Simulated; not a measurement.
# Cost against result

The pair of C$_{2}$H$_{2}$ (SMILES C#C, atoms 1–4) and OCS (SMILES O=C=S, atoms 5–7), both closed shells, in one local arrangement (a lower one may exist), relaxed at PBE0-D4/def2-TZVP:

| atom | x (Å) | y (Å) | z (Å) |
| --- | --- | --- | --- |
| C1 | -0.0169 | -0.4318 | -1.5317 |
| C2 | 0.0092 | 0.7623 | -1.4494 |
| H3 | -0.0401 | -1.4946 | -1.5948 |
| H4 | 0.0324 | 1.8243 | -1.3777 |
| O5 | -0.0293 | -1.4560 | 1.6268 |
| C6 | 0.0015 | -0.3487 | 1.9432 |
| S7 | 0.0432 | 1.1444 | 2.3836 |

Interaction energies are counterpoise-corrected; the time is that of the whole pair.

Basis: as named in each row; cores frozen in the correlated methods. B3LYP uses VWN-RPA correlation. Extrapolation: Hartree–Fock as exp(−7.88 √X), correlation as X^−2.97.

Times are rough, for one single point on 4 threads of a shared host (Arm Neoverse V1).

The estimate by CCSD(T) at an estimated basis limit (MP2 extrapolated from triple and quadruple zeta, plus CCSD(T) − MP2 in triple zeta) is -1.58 kcal/mol.

```json
{"method": "HF", "basis": "STO-3G", "time (s)": "under 1", "interaction energy (kcal/mol)": "-0.04", "method less estimate": "1.54"}
{"method": "PBE-D4", "basis": "STO-3G", "time (s)": "under 1", "interaction energy (kcal/mol)": "-1.22", "method less estimate": "0.36"}
{"method": "SPW92", "basis": "def2-SVP", "time (s)": "under 1", "interaction energy (kcal/mol)": "-1.90", "method less estimate": "-0.32"}
{"method": "PBE-D4", "basis": "def2-SVP", "time (s)": "under 1", "interaction energy (kcal/mol)": "-1.60", "method less estimate": "-0.02"}
{"method": "B3LYP-D4", "basis": "6-31G", "time (s)": "under 1", "interaction energy (kcal/mol)": "-1.89", "method less estimate": "-0.32"}
{"method": "PBE0-D4", "basis": "def2-SVP", "time (s)": "under 1", "interaction energy (kcal/mol)": "-1.64", "method less estimate": "-0.07"}
{"method": "PBE-D4", "basis": "def2-TZVPPD", "time (s)": "2", "interaction energy (kcal/mol)": "-1.70", "method less estimate": "-0.12"}
{"method": "revPBE-D4", "basis": "def2-TZVPPD", "time (s)": "2", "interaction energy (kcal/mol)": "-1.52", "method less estimate": "0.06"}
{"method": "CCSD(T)", "basis": "def2-SVP", "time (s)": "2", "interaction energy (kcal/mol)": "-0.50", "method less estimate": "1.08"}
{"method": "BLYP-D4", "basis": "def2-TZVPPD", "time (s)": "2", "interaction energy (kcal/mol)": "-1.48", "method less estimate": "0.10"}
{"method": "PBE0-D4", "basis": "def2-TZVPPD", "time (s)": "3", "interaction energy (kcal/mol)": "-1.65", "method less estimate": "-0.07"}
{"method": "HSE06-D4", "basis": "def2-TZVPPD", "time (s)": "3", "interaction energy (kcal/mol)": "-1.63", "method less estimate": "-0.06"}
{"method": "B3LYP-D4", "basis": "def2-TZVPPD", "time (s)": "3", "interaction energy (kcal/mol)": "-1.62", "method less estimate": "-0.04"}
{"method": "wB97M-V", "basis": "def2-SVP", "time (s)": "3", "interaction energy (kcal/mol)": "-1.57", "method less estimate": "0.01"}
{"method": "r2SCAN-D4", "basis": "def2-TZVPPD", "time (s)": "4", "interaction energy (kcal/mol)": "-1.56", "method less estimate": "0.02"}
{"method": "wB97X-V", "basis": "def2-TZVPPD", "time (s)": "6", "interaction energy (kcal/mol)": "-1.59", "method less estimate": "-0.02"}
{"method": "B2PLYP", "basis": "def2-TZVPPD", "time (s)": "6", "interaction energy (kcal/mol)": "-0.60", "method less estimate": "0.98"}
{"method": "B97M-V", "basis": "def2-TZVPPD", "time (s)": "7", "interaction energy (kcal/mol)": "-1.48", "method less estimate": "0.10"}
{"method": "wB97M-V", "basis": "def2-TZVPPD", "time (s)": "8", "interaction energy (kcal/mol)": "-1.56", "method less estimate": "0.02"}
{"method": "MP2", "basis": "def2-QZVPPD", "time (s)": "14", "interaction energy (kcal/mol)": "-1.79", "method less estimate": "-0.21"}
{"method": "CCSD(T)", "basis": "def2-TZVPPD", "time (s)": "100", "interaction energy (kcal/mol)": "-1.31", "method less estimate": "0.27"}
```

No T1 diagnostic of these runs exceeds 0.020.
